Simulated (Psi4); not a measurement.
# C2H4Cl2 (1,2-dichloroethane): B2PLYP/3-21G (density fitting, density fitting for correlation, sweep point 2), part 2 of 2

Psi4 1.11. The steps go on from the part before.

## 3. The doublet anion at the same level

The input, c2h4cl2.py:

```python
import psi4

psi4.set_memory(1600000000)
psi4.set_num_threads(1)
psi4.set_output_file('c2h4cl2.out', False)

geom = psi4.geometry("""
-1 2
Cl    -3.86171203     0.27724172    -0.88675398
C     -0.87479202     1.06219616     0.42707810
C      1.18599212    -0.70214664    -0.41997273
Cl     0.81700419    -3.80010696     0.81709868
H     -0.42739936     2.97760366    -0.19260089
H     -1.07778640     1.04142807     2.47504989
H      3.00375747     0.00336371     0.25152255
H      1.23493602    -0.85959862    -2.47145941
units bohr
symmetry c1
""")

options = {'reference': 'uks', 'puream': True, 'scf_type': 'df', 'dft_radial_points': 99, 'dft_spherical_points': 590, 'num_frozen_docc': 12, 'maxiter': 100}
psi4.set_options(options)

result, w = psi4.energy("b2plyp/3-21G", return_wfn=True)
print(f'total energy {result:.8f} hartree = {result * 27.211386:.5f} eV')
for k, v in sorted(psi4.core.scalar_variables().items()):
    print(f'{k:45s} {v:18.10f}')
```

Launch:

```sh
$ python c2h4cl2.py
```

c2h4cl2.out:

```text
Psi4 1.11 release

   => Loading Basis Set <=

    Name: 3-21G
    Role: ORBITAL
    Keyword: BASIS

         ---------------------------------------------------------
                                   SCF
                              UKS Reference
                        1 Threads,   1525 MiB Core
         ---------------------------------------------------------

  ==> Geometry <==

    Molecular point group: c1
    Full point group: C1

    Geometry (in Bohr), charge = -1, multiplicity = 2:

       Center              X                  Y                   Z               Mass
    ------------   -----------------  -----------------  -----------------  -----------------
         CL          -2.841178640919     1.458047985890    -0.863404756710    34.968852682000
         C            0.145741369081     2.243002425890     0.450427323290    12.000000000000
         C            2.206525509081     0.478659625890    -0.396623506710    12.000000000000
         CL           1.837537579081    -2.619300694110     0.840447903290    34.968852682000
         H            0.593134029081     4.158409925890    -0.169251666710     1.007825032230
         H           -0.057253010919     2.222234335890     2.498399113290     1.007825032230
         H            4.024290859081     1.184169975890     0.274871773290     1.007825032230
         H            2.255469409081     0.321207645890    -2.448110186710     1.007825032230

  Running in c1 symmetry.

  Rotational constants: A =      0.33696  B =      0.07525  C =      0.06538 [cm^-1]
  Rotational constants: A =  10101.94659  B =   2256.00063  C =   1960.18701 [MHz]
  Nuclear repulsion =  203.328104690903416

  Charge       = -1
  Multiplicity = 2
  Electrons    = 51
  Nalpha       = 26
  Nbeta        = 25

  ==> Algorithm <==

  SCF Algorithm Type is DF.
  DIIS enabled.
  MOM disabled.
  Fractional occupation disabled.
  Guess Type is SAD.
  Energy threshold   = 1.00e-06
  Density threshold  = 1.00e-06
  Integral threshold = 1.00e-12

  ==> Primary Basis <==

  Basis Set: 3-21G
    Blend: 3-21G
    Number of shells: 32
    Number of basis functions: 52
    Number of Cartesian functions: 52
    Spherical Harmonics?: true
    Max angular momentum: 1

  ==> DFT Potential <==

   => LibXC <=

    Version 7.1.2

   => Composite Functional: B2PLYP <=

    B2PLYP Double Hybrid Exchange-Correlation Functional

    Deriv               =              1
    GGA                 =           TRUE
    Meta                =          FALSE

    Exchange Hybrid     =           TRUE
    MP2 Hybrid          =           TRUE

   => Exchange Functionals <=

    0.4700     XC_GGA_X_B88

   => Exact (HF) Exchange <=

    0.5300               HF

   => Correlation Functionals <=

    0.7300     XC_GGA_C_LYP

   => MP2 Correlation <=

    0.2700       MP2

   => LibXC Density Thresholds  <==

    XC_GGA_C_LYP:  1.00E-14
    XC_GGA_X_B88:  1.00E-15

   => Molecular Quadrature <=

    Radial Scheme          =       TREUTLER
    Pruning Scheme         =           NONE
    Nuclear Scheme         =       TREUTLER

    Blocking Scheme        =         OCTREE
    BS radius alpha        =              1
    Pruning alpha          =              1
    Radial Points          =             99
    Spherical Points       =            590
    Total Points           =         431760
    Total Blocks           =           3117
    Max Points             =            256
    Max Functions          =             48
    Weights Tolerance      =       1.00E-15

   => Loading Basis Set <=

    Name: (3-21G AUX)
    Role: JKFIT
    Keyword: DF_BASIS_SCF

  ==> Integral Setup <==

  DFHelper Memory: AOs need 0.012 GiB; user supplied 0.616 GiB.
  SCF_SUBTYPE=INCORE selected. In-core MEM_DF algorithm will be used.
  Using in-core AOs.

  ==> MemDFJK: Density-Fitted J/K Matrices <==

    J tasked:                   Yes
    K tasked:                   Yes
    wK tasked:                   No
    Memory [MiB]:               630
    Algorithm:                 Core
    Schwarz Cutoff:           1E-12
    Mask sparsity (%):       3.4763
    Fitting Condition:        1E-10

   => Auxiliary Basis Set <=

  Basis Set: (3-21G AUX)
    Blend: DEF2-UNIVERSAL-JKFIT
    Number of shells: 150
    Number of basis functions: 478
    Number of Cartesian functions: 568
    Spherical Harmonics?: true
    Max angular momentum: 4

  Cached 100.0% of DFT collocation blocks in 0.502 [GiB].

  Minimum eigenvalue in the overlap matrix is 1.7287881431E-02.
  Reciprocal condition number of the overlap matrix is 3.9330053151E-03.
    Using symmetric orthogonalization.

  ==> Pre-Iterations <==

  SCF Guess: Superposition of Atomic Densities via on-the-fly atomic UHF (no occupation information).

   -------------------------
    Irrep   Nso     Nmo
   -------------------------
     A         52      52
   -------------------------
    Total      52      52
   -------------------------

  ==> Iterations <==

                           Total Energy        Delta E     RMS |[F,P]|

   @DF-UKS iter SAD:  -993.33877994645138   -9.93339e+02   0.00000e+00
   @DF-UKS iter   1:  -993.35524164714820   -1.64617e-02   8.24870e-03 DIIS/ADIIS
   @DF-UKS iter   2:  -993.41289611112268   -5.76545e-02   5.92132e-03 DIIS/ADIIS
   @DF-UKS iter   3:  -993.46110565273409   -4.82095e-02   5.12466e-04 DIIS/ADIIS
   @DF-UKS iter   4:  -993.46157517111840   -4.69518e-04   2.18306e-04 DIIS/ADIIS
   @DF-UKS iter   5:  -993.46169225766062   -1.17087e-04   4.98513e-05 DIIS
   @DF-UKS iter   6:  -993.46172312940132   -3.08717e-05   2.07063e-05 DIIS
   @DF-UKS iter   7:  -993.46173233079901   -9.20140e-06   4.79217e-06 DIIS
   @DF-UKS iter   8:  -993.46173280246467   -4.71666e-07   1.71478e-06 DIIS
   @DF-UKS iter   9:  -993.46173284581380   -4.33491e-08   1.21731e-06 DIIS
   @DF-UKS iter  10:  -993.46173285002567   -4.21187e-09   1.87218e-07 DIIS
  Energy and wave function converged.

  ==> Post-Iterations <==

   Electrons on quadrature grid:
      Nalpha   =   25.9999980864 ; deviation = -1.914e-06
      Nbeta    =   24.9999989846 ; deviation = -1.015e-06
      Ntotal   =   50.9999970710 ; deviation = -2.929e-06

   @Spin Contamination Metric:   2.466101981E-03
   @S^2 Expected:                7.500000000E-01
   @S^2 Observed:                7.524661020E-01
   @S   Expected:                5.000000000E-01
   @S   Observed:                5.000000000E-01

    Orbital Energies [Eh]
    ---------------------

    Alpha Occupied:

       1A   -101.947068     2A   -101.946857     3A    -10.387986
       4A    -10.387461     5A     -9.603887     6A     -9.603159
       7A     -7.248841     8A     -7.248626     9A     -7.240147
      10A     -7.240025    11A     -7.239934    12A     -7.239699
      13A     -0.792204    14A     -0.737689    15A     -0.616166
      16A     -0.497875    17A     -0.348689    18A     -0.339045
      19A     -0.291933    20A     -0.248303    21A     -0.234659
      22A     -0.152135    23A     -0.146224    24A     -0.136816
      25A     -0.134956    26A      0.165253

    Alpha Virtual:

      27A      0.303904    28A      0.365116    29A      0.396421
      30A      0.425208    31A      0.434863    32A      0.501526
      33A      0.780049    34A      0.818785    35A      0.848025
      36A      0.871513    37A      0.897483    38A      0.899630
      39A      0.905407    40A      0.987120    41A      1.036263
      42A      1.048129    43A      1.068634    44A      1.155370
      45A      1.223818    46A      1.258922    47A      1.361508
      48A      1.363482    49A      1.383022    50A      1.413019
      51A      2.001734    52A      2.324769

    Beta Occupied:

       1A   -101.945157     2A   -101.944946     3A    -10.379570
       4A    -10.378982     5A     -9.601589     6A     -9.600857
       7A     -7.243599     8A     -7.243351     9A     -7.238776
      10A     -7.238701    11A     -7.238631    12A     -7.238377
      13A     -0.773744    14A     -0.720217    15A     -0.601700
      16A     -0.480798    17A     -0.338998    18A     -0.326334
      19A     -0.274073    20A     -0.226176    21A     -0.214924
      22A     -0.145621    23A     -0.139681    24A     -0.129486
      25A     -0.128415

    Beta Virtual:

      26A      0.330864    27A      0.357234    28A      0.371224
      29A      0.408264    30A      0.432834    31A      0.444920
      32A      0.514156    33A      0.784104    34A      0.824871
      35A      0.856142    36A      0.875815    37A      0.905222
      38A      0.913122    39A      0.914464    40A      0.994389
      41A      1.047912    42A      1.068100    43A      1.078125
      44A      1.171553    45A      1.230118    46A      1.265489
      47A      1.365792    48A      1.368192    49A      1.386051
      50A      1.416347    51A      2.019084    52A      2.337929

    Final Occupation by Irrep:
              A
    DOCC [    25 ]
    SOCC [     1 ]
    NA   [    26 ]
    NB   [    25 ]

  @DF-UKS Final Energy:  -993.46173285002567

   => Energetics <=

    Nuclear Repulsion Energy =            203.3281046909034160
    One-Electron Energy =               -1786.4238089476484674
    Two-Electron Energy =                 622.5794579806221236
    DFT Exchange-Correlation Energy =     -32.9454865739027767
    Empirical Dispersion Energy =           0.0000000000000000
    VV10 Nonlocal Energy =                  0.0000000000000000
    Total Energy =                       -993.4617328500256690

  UHF NO Occupations:
  HONO-2 :   24  A 1.9998146
  HONO-1 :   25  A 1.9993622
  HONO-0 :   26  A 1.0000000
  LUNO+0 :   27  A 0.0006378
  LUNO+1 :   28  A 0.0001854
  LUNO+2 :   29  A 0.0001494
  LUNO+3 :   30  A 0.0001484

Computation Completed

Properties will be evaluated at   0.000000,   0.000000,   0.000000 [a0]

Properties computed using the SCF density matrix

 Multipole Moments:

 ------------------------------------------------------------------------------------
     Multipole            Electronic (a.u.)      Nuclear  (a.u.)        Total (a.u.)
 ------------------------------------------------------------------------------------

 L = 1.  Multiply by 2.5417464519 to convert [e a0] to [Debye]
 Dipole X            :         -3.2774461            3.8673445            0.5898984
 Dipole Y            :         -3.7924672            4.4746982            0.6822310
 Dipole Z            :         -0.0749455            0.0884654            0.0135199
 Magnitude           :                                                    0.9019989

 ------------------------------------------------------------------------------------

	total time  =         16 seconds =       0.27 minutes

   => Loading Basis Set <=

    Name: (3-21G AUX)
    Role: RIFIT
    Keyword: DF_BASIS_MP2

	 --------------------------------------------------------
	                          DF-MP2
	      2nd-Order Density-Fitted Moller-Plesset Theory
	              UMP2 Wavefunction,   1 Threads

	 --------------------------------------------------------

	 --------------------------------------------------------
	                 NBF =    52, NAUX =   276
	 --------------------------------------------------------
	   CLASS    FOCC     OCC    AOCC    AVIR     VIR    FVIR
	   ALPHA      12      26      14      26      26       0
	    BETA      12      25      13      27      27       0
	 --------------------------------------------------------

	-----------------------------------------------------------
	 ==================> DF-MP2 Energies <====================
	-----------------------------------------------------------
	 Reference Energy          =    -993.4617328500256690 [Eh]
	 Singles Energy            =      -0.0000000000000000 [Eh]
	 Same-Spin Energy          =      -0.0851300626682715 [Eh]
	 Opposite-Spin Energy      =      -0.2700289820323882 [Eh]
	 Correlation Energy        =      -0.3551590447006597 [Eh]
	 Total Energy              =    -993.8168918947263819 [Eh]
	-----------------------------------------------------------
	 ================> DF-SCS-MP2 Energies <==================
	-----------------------------------------------------------
	 SCS Same-Spin Scale       =       0.3333333333333333 [-]
	 SCS Opposite-Spin Scale   =       1.2000000000000000 [-]
	 SCS Same-Spin Energy      =      -0.0283766875560905 [Eh]
	 SCS Opposite-Spin Energy  =      -0.3240347784388659 [Eh]
	 SCS Correlation Energy    =      -0.3524114659949563 [Eh]
	 SCS Total Energy          =    -993.8141443160205881 [Eh]
	-----------------------------------------------------------

    B2PLYP Energy Summary
    ---------------------
    DFT Reference Energy                  =  -993.4617328500256690
    Scaled MP2 Correlation                =    -0.0958929420691781
    @Final double-hybrid DFT total energy =  -993.5576257920948819

	total time  =          0 seconds =       0.00 minutes
```

On the terminal:

```text
total energy -993.55762579 hartree = -27036.08007 eV
B2PLYP DOUBLE-HYBRID CORRECTION ENERGY             -0.0958929421
B2PLYP TOTAL ENERGY                              -993.5576257921
CURRENT ENERGY                                   -993.5576257921
CURRENT REFERENCE ENERGY                         -993.4617328500
DD SOLVATION ENERGY                                 0.0000000000
DFT FUNCTIONAL TOTAL ENERGY                      -993.4617328500
DFT TOTAL ENERGY                                 -993.5576257921
DFT VV10 ENERGY                                     0.0000000000
DFT XC ENERGY                                     -32.9454865739
DOUBLE-HYBRID CORRECTION ENERGY                    -0.0958929421
GRID ELECTRONS ALPHA                               25.9999980864
GRID ELECTRONS BETA                                24.9999989846
GRID ELECTRONS TOTAL                               50.9999970710
NUCLEAR REPULSION ENERGY                          203.3281046909
ONE-ELECTRON ENERGY                             -1786.4238089476
PCM POLARIZATION ENERGY                             0.0000000000
PE ENERGY                                           0.0000000000
SCF ITERATION ENERGY                             -993.4617328500
SCF ITERATIONS                                     10.0000000000
SCF TOTAL ENERGY                                 -993.4617328500
TWO-ELECTRON ENERGY                               622.5794579806
XC GRID RADIAL POINTS                              99.0000000000
XC GRID SPHERICAL POINTS                          590.0000000000
XC GRID TOTAL POINTS                           431760.0000000000
```

Run time: 19 s. Hardware: 1 thread of Intel Xeon at 2.70GHz, shared host; peak memory 0.76 GiB.

## 4. Results

The summary covers parts 1 to 2.

At B2PLYP/3-21G (density fitting, density fitting for correlation, sweep point 2), 12 core orbitals frozen:

| quantity | value |
| --- | --- |
| singlet C2H4Cl2: total energy | -993.67877 Eh |
| singlet C2H4Cl2: HOMO energy (SCF part's orbitals) | -9.74 eV |
| singlet C2H4Cl2: LUMO energy (SCF part's orbitals) | 2.35 eV |
| singlet C2H4Cl2: HOMO–LUMO gap (SCF part's orbitals) | 12.09 eV |
| doublet anion: total energy | -993.55763 Eh |
| doublet anion: HOMO energy (SCF part's orbitals) (highest over α and β) | 4.50 eV |
| doublet anion: LUMO energy (SCF part's orbitals) (lowest over α and β) | 8.27 eV |
| doublet anion: ⟨S²⟩ | 0.752 |
| vertical electron affinity (to the doublet anion) | -3.296 eV |

The anion lies 3.30 eV (318 kJ/mol) above the neutral: the electron isn't bound at this level, and such a value depends on the basis. Without diffuse functions anions come out too high. The HOMO (doublet anion) lies at positive energy, 4.50 eV; only total energies tell whether the electron is bound.
